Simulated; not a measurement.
Input for the program: R-CCSD(T)/cc-pVTZ on NH3 (SMILES N), a point of a bond scan (R = 1.014 Å).

Input:
```yaml
crystal:
  periodic: [false, false, false]
  atoms:
    - {symbol: N, position_ang: [0.00036149, -0.00090697, 0.11164536]}
    - {symbol: H, position_ang: [-0.58556988, -0.73737881, -0.26462001]}
    - {symbol: H, position_ang: [-0.34890627, 0.87822083, -0.25226163]}
    - {symbol: H, position_ang: [0.93194570, -0.13449320, -0.26463585]}
basis:
  gaussian:
    orbitals: cc-pVTZ
    pivot_positions_ang: [[0.00036149, -0.00090697, 0.11164536], [-0.58556988, -0.73737881, -0.26462001], [-0.34890627, 0.87822083, -0.25226163], [0.93194570, -0.13449320, -0.26463585]]
magnetization: {spin_polarized: false}
correlation: {method: ccsd_t, electrons: outside_noble_gas}
scf: {lower_state_search: off}
output: {orbitals: {seedname: ./end}}
```

The head of its log:

```
WARN dft: RAYON_NUM_THREADS=2 ignored (pool sized by the plan → 2); use --threads N
Functional definition: HF
these checks for a lower state are left out or cut short: stability, starts, cluster_reference, orbital_swaps, neighbouring_geometries, increment
integrals: 0.04 GiB planned
475 factors; integrals over basis functions are off by at most 2.2e-4 eV
mean field: 0.08 GiB planned
mean field evaluation 1: about -1528.0551 eV, gradient 3.0e1 eV
mean field evaluation 2: about -1528.0551 eV, gradient 3.0e1 eV
mean field evaluation 4: about -1529.7522 eV, gradient 1.6e0 eV
mean field evaluation 8: about -1529.7630 eV, gradient 1.0e-2 eV
mean field -1529.76296808 eV, -56.2177521664 hartree, gradient 1.8e-6 eV, S^2 0.000000; 0 other end points of the search recorded, 0 dependent functions left out
1 core orbitals not correlated
reference -1529.76296808 eV, -56.2177521664 hartree; 4, 4 occupied and 67, 67 virtual orbitals, 475 factors
```

Q: Give the final energy of this run.

A: -56.4730 hartree (reference determinant -56.2178, T1 diagnostic 0.006).
